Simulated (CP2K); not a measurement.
# [CF3]+ (SMILES F[C+](F)F): PBE0/TZV2P-MOLOPT-PBE0-GTH (core potential)

Aim: the vertical electron affinity of [CF3]+ at PBE0/TZV2P-MOLOPT-PBE0-GTH (core potential), from 2 runs. 

The calculation is run with CP2K 2026.2.

## Step 1: The molecule

[CF3]+ has 4 atoms, charge +1, and is taken as a singlet. SMILES: `F[C+](F)F`. Geometry: relaxed at PBE0-D4/def2-TZVP.

Bond lengths: F1–C2 1.230 Å, C2–F3 1.230 Å, C2–F4 1.230 Å. Angles: F1–C2–F3 120.0°, F1–C2–F4 120.0°, F3–C2–F4 120.0°.

## Step 2: A single-point energy at PBE0/TZV2P-MOLOPT-PBE0-GTH (core potential)

File job.inp:

```
&GLOBAL
   PROJECT job
   RUN_TYPE ENERGY
   PRINT_LEVEL MEDIUM
&END GLOBAL

&FORCE_EVAL
   METHOD Quickstep
   &DFT
      BASIS_SET_FILE_NAME BASIS_MOLOPT_UZH
      BASIS_SET_FILE_NAME BASIS_ADMM_UZH
      POTENTIAL_FILE_NAME POTENTIAL_UZH
      CHARGE 1
      MULTIPLICITY 1
      &QS
         METHOD GPW
         EPS_DEFAULT 1.0E-10
      &END QS
      &MGRID
         CUTOFF 400
         REL_CUTOFF 50
         NGRIDS 4
      &END MGRID
      &POISSON
         PERIODIC NONE
         POISSON_SOLVER MULTIPOLE
      &END POISSON
      &SCF
         SCF_GUESS ATOMIC
         EPS_SCF 1.0E-06
         MAX_SCF 80
         ADDED_MOS 10
         &DIAGONALIZATION
            ALGORITHM STANDARD
         &END DIAGONALIZATION
         &MIXING
            METHOD DIRECT_P_MIXING
            ALPHA 0.4
         &END MIXING
      &END SCF
      &XC
         &XC_FUNCTIONAL
            &PBE
               SCALE_X 0.75
               SCALE_C 1.0
            &END PBE
         &END XC_FUNCTIONAL
         &HF
            FRACTION 0.25
            &SCREENING
               EPS_SCHWARZ 1.0E-09
               SCREEN_ON_INITIAL_P F
            &END SCREENING
            &INTERACTION_POTENTIAL
               POTENTIAL_TYPE COULOMB
            &END INTERACTION_POTENTIAL
            &MEMORY
               MAX_MEMORY 1050
            &END MEMORY
         &END HF
      &END XC
      &AUXILIARY_DENSITY_MATRIX_METHOD
         ADMM_TYPE ADMMS
         EXCH_CORRECTION_FUNC PBEX
      &END AUXILIARY_DENSITY_MATRIX_METHOD
      &PRINT
         &MOMENTS
            PERIODIC F
            REFERENCE COM
            MAX_MOMENT 1
         &END MOMENTS
         &MO ON
            ENERGIES T
            OCCUPATION_NUMBERS T
            NDIGITS 6
            &EACH
               QS_SCF 0
            &END EACH
            ADD_LAST NUMERIC
         &END MO
         &HIRSHFELD OFF
         &END HIRSHFELD
      &END PRINT
   &END DFT
   &SUBSYS
      &CELL
         ABC [angstrom] 8.3 9.1 8.6
         PERIODIC NONE
      &END CELL
      &COORD
         F      0.698600    -0.114600     1.005400
         C      0.000000     0.000000     0.000000
         F     -0.609500    -0.973400    -0.439400
         F     -0.089000     1.088000    -0.566000
      &END COORD
      &TOPOLOGY
         &CENTER_COORDINATES
         &END CENTER_COORDINATES
      &END TOPOLOGY
      &KIND F
         BASIS_SET ORB TZV2P-MOLOPT-PBE0-GTH-q7
         BASIS_SET AUX_FIT admm-tzp-q7
         POTENTIAL GTH-PBE0-q7
      &END KIND
      &KIND C
         BASIS_SET ORB TZV2P-MOLOPT-PBE0-GTH-q4
         BASIS_SET AUX_FIT admm-tzp-q4
         POTENTIAL GTH-PBE0-q4
      &END KIND
   &END SUBSYS
&END FORCE_EVAL
```

The run is started by

```
$ OMP_NUM_THREADS=1 cp2k.psmp -i job.inp -o job.out
```

The program printed:

```text
CP2K| version string:                                       CP2K version 2026.2
[...]
 GLOBAL| Method name                                                        CP2K
[...]
 GLOBAL| Run type                                                         ENERGY
[...]
 DFT| Spin restricted Kohn-Sham (RKS) calculation                            RKS
 DFT| Multiplicity                                                             1
[...]
 DFT| Charge                                                                   1
[...]
 FUNCTIONAL| PBE:
 QS| Method:                                                                 GPW
[...]
 QS| Density cutoff [a.u.]:                                                200.0
[...]
 QS| Relative density cutoff [a.u.]:                                        25.0
[...]
                             - Atoms:                                          4
[...]
                             - Spherical basis functions:                    116
[...]
 Number of electrons:                                                         24
[...]
     1 P_Mix/Diag. 0.40E+00    4.5     1.61557509       -74.6576784045 -7.47E+01
[...]
    15 DIIS/Diag.  0.21E-05    3.2     0.00000097       -77.8749033432 -1.08E-11
  *** SCF run converged in    15 steps ***
[...]
  Overlap energy of the core charge distribution:               0.00000022957665
  Self energy of the core charge distribution:               -210.05349343066160
  Core Hamiltonian energy:                                     58.15916751655886
  Hartree energy:                                              89.29151217094996
  Exchange-correlation energy:                                -11.71086175798267
  Hartree-Fock Exchange energy:                                -3.56122807165615
  Total energy:                                               -77.87490334321497
[...]
                     Mulliken Population Analysis
 #  Atom  Element  Kind  Atomic population                           Net charge
       1     F        1          6.964121                              0.035879
       2     C        2          3.108264                              0.891736
       3     F        1          6.963809                              0.036191
       4     F        1          6.963805                              0.036195
 # Total charge                             24.000000                  1.000000
[...]
  Dipole moment [Debye]
    X=  0.1310986E-02 Y= -0.8594626E-03 Z=  0.1390603E-02  Total=      0.0020955
 ENERGY| Total FORCE_EVAL ( QS ) energy [hartree]            -77.874903343214967
[...]
```

Run time: 53 s. Hardware: 1 thread of Intel Xeon Platinum 8259CL at 2.50GHz (Skylake/Cascade Lake), shared host; peak memory 0.74 GiB.

## Step 3: Doublet neutral CF3, same level

File gas.inp:

```
&FORCE_EVAL
 METHOD QUICKSTEP
 &DFT
  BASIS_SET_FILE_NAME BASIS_MOLOPT_UZH
  BASIS_SET_FILE_NAME BASIS_ADMM_UZH
  POTENTIAL_FILE_NAME POTENTIAL_UZH
  MULTIPLICITY 2
  UKS T
  ! Quickstep
  &QS
   METHOD GPW
   EPS_DEFAULT 1.0E-10
  &END
  &MGRID
   CUTOFF 400
   REL_CUTOFF 50
   NGRIDS 4
  &END
  &POISSON
   PERIODIC NONE
   POISSON_SOLVER MULTIPOLE
  &END
  &SCF
   SCF_GUESS ATOMIC
   EPS_SCF 1.0E-06
   MAX_SCF 60
   ADDED_MOS 3
   &DIAGONALIZATION
    ALGORITHM STANDARD
   &END
   &MIXING
    METHOD DIRECT_P_MIXING
    ALPHA 0.4
   &END
  &END
  ! exchange and correlation
  &XC
   &XC_FUNCTIONAL
    &PBE
     SCALE_X 0.75
     SCALE_C 1.0
    &END
   &END
   ! exact exchange
   &HF
    FRACTION 0.25
    &SCREENING
     EPS_SCHWARZ 1.0E-09
    &END
    &MEMORY
     MAX_MEMORY 1050
    &END
   &END
  &END
  &AUXILIARY_DENSITY_MATRIX_METHOD
   ADMM_TYPE ADMMS
   EXCH_CORRECTION_FUNC PBEX
  &END
  &PRINT
   &MOMENTS
    PERIODIC F
    REFERENCE COM
    MAX_MOMENT 1
   &END
   &MO ON
    ENERGIES T
    OCCUPATION_NUMBERS T
    NDIGITS 6
    &EACH
     QS_SCF 0
    &END
    ADD_LAST NUMERIC
   &END
   &HIRSHFELD OFF
   &END
  &END
 &END
 ! structure
 &SUBSYS
  ! vacuum box
  &CELL
   ABC 8.3 9.1 8.6
   PERIODIC NONE
  &END
  &COORD
   F      4.804050     4.378100     5.085700
   C      4.105450     4.492700     4.080300
   F      3.495950     3.519300     3.640900
   F      4.016450     5.580700     3.514300
  &END
  &KIND F
   BASIS_SET ORB TZV2P-MOLOPT-PBE0-GTH-q7
   BASIS_SET AUX_FIT admm-tzp-q7
   POTENTIAL GTH-PBE0-q7
  &END
  &KIND C
   BASIS_SET ORB TZV2P-MOLOPT-PBE0-GTH-q4
   BASIS_SET AUX_FIT admm-tzp-q4
   POTENTIAL GTH-PBE0-q4
  &END
 &END
&END
&GLOBAL
 PROJECT_NAME gas
 RUN_TYPE ENERGY
 PRINT_LEVEL MEDIUM
&END
```

The run is started by

```
$ OMP_NUM_THREADS=1 cp2k.psmp -i gas.inp > gas.out 2>&1
```

The program printed:

```text
CP2K| version string:                                       CP2K version 2026.2
[...]
 GLOBAL| Method name                                                        CP2K
[...]
 GLOBAL| Run type                                                         ENERGY
[...]
 DFT| Spin unrestricted (spin-polarized) Kohn-Sham calculation               UKS
 DFT| Multiplicity                                                             2
[...]
 DFT| Charge                                                                   0
[...]
 FUNCTIONAL| PBE:
 QS| Method:                                                                 GPW
[...]
 QS| Density cutoff [a.u.]:                                                200.0
[...]
 QS| Relative density cutoff [a.u.]:                                        25.0
[...]
                             - Atoms:                                          4
[...]
                             - Spherical basis functions:                    116
[...]
 Number of electrons:                                                         13
[...]
     1 P_Mix/Diag. 0.40E+00   11.4     0.85215059       -75.6106040230 -7.56E+01
[...]
    17 DIIS/Diag.  0.86E-06   10.1     0.00000098       -78.1436603865 -1.71E-11
  *** SCF run converged in    17 steps ***
[...]
  Overlap energy of the core charge distribution:               0.00000022957665
  Self energy of the core charge distribution:               -210.05349343066160
  Core Hamiltonian energy:                                     59.41014134257610
  Hartree energy:                                              88.27474857522613
  Exchange-correlation energy:                                -12.09153868386879
  Hartree-Fock Exchange energy:                                -3.68351841932604
  Total energy:                                               -78.14366038647758
[...]
  Ideal and single determinant S**2 :                    0.750000       0.754478
[...]
                     Mulliken Population Analysis
 #  Atom  Element  Kind  Atomic population (alpha,beta) Net charge  Spin moment
       1     F        1         3.612951     3.577023    -0.189973     0.035928
       2     C        2         2.161162     1.268804     0.570033     0.892358
       3     F        1         3.612943     3.577039    -0.189983     0.035904
       4     F        1         3.612944     3.577134    -0.190077     0.035810
 # Total charge and spin       13.000000    12.000000     0.000000     1.000000
[...]
  Dipole moment [Debye]
    X=  0.1019221E-02 Y= -0.3118033E-03 Z= -0.1152169E-03  Total=      0.0010721
 ENERGY| Total FORCE_EVAL ( QS ) energy [hartree]            -78.143660386477578
[...]
```

Run time: 2.9 min. Hardware: 1 thread of Intel Xeon Platinum 8259CL at 2.50GHz (Skylake/Cascade Lake), shared host; peak memory 0.95 GiB.

## Step 4: Outcome

At PBE0/TZV2P-MOLOPT-PBE0-GTH (core potential):

```
                                               quantity         value
                           singlet [CF3]+: total energy  -77.87490 Eh
                            singlet [CF3]+: HOMO energy     -21.72 eV
                            singlet [CF3]+: LUMO energy     -10.34 eV
                          singlet [CF3]+: HOMO–LUMO gap      11.38 eV
                      doublet neutral CF3: total energy  -78.14366 Eh
                     doublet neutral CF3: dipole moment        0.00 D
doublet neutral CF3: HOMO energy (highest over α and β)      -4.11 eV
 doublet neutral CF3: LUMO energy (lowest over α and β)       1.47 eV
                              doublet neutral CF3: ⟨S²⟩         0.754
    vertical electron affinity (to the doublet neutral)      7.313 eV
```

What this shows: At fixed nuclei the extra electron is bound by 7.31 eV (706 kJ/mol).
